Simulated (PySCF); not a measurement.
Gas-phase reaction: 2 Al(CH3)2NH2 + 2 H → 2 AlH3.NH3 + C4H6 (cyclic)

Method: PySCF energies plus ideal-gas RRHO corrections (1 bar). † marks an energy on the PBE0/def2-TZVP geometry and frequencies; other levels use their own. MP2 and CCSD(T) freeze the core. 6-31G* has spherical d functions here. Open shells (unrestricted): H (multiplicity 2); the rest are closed-shell singlets. B3LYP is the form with VWN-RPA correlation. Adducts (AlH3.NH3) have no counterpoise correction, and HF, PBE, BLYP, B3LYP and PBE0 lack dispersion. Al(CH3)2NH2, AlH3.NH3: computed as isolated molecules; such fragments, hydroxides, amides, oligomers or adducts are transient or little studied in the gas. MP2 isn't extrapolated to the basis-set limit. CCSD(T) isn't extrapolated to the basis-set limit.

```tsv
level	ΔH°(298 K), kJ
B3LYP/6-31G*	-122
B3LYP/def2-TZVP†	-71
BLYP/def2-TZVP†	___
CCSD(T)/def2-SVP†	-130
M06-2X/def2-TZVP†	___
MP2/def2-SVP†	-84
MP2/def2-TZVPP†	-30
PBE/def2-TZVP†	___
PBE0/def2-TZVP	___
ωB97M-V/def2-TZVP†	-64
```

What belongs in the gaps?


- BLYP/def2-TZVP†, ΔH°(298 K), kJ: -65
- M06-2X/def2-TZVP†, ΔH°(298 K), kJ: -21
- PBE/def2-TZVP†, ΔH°(298 K), kJ: -55
- PBE0/def2-TZVP, ΔH°(298 K), kJ: -57
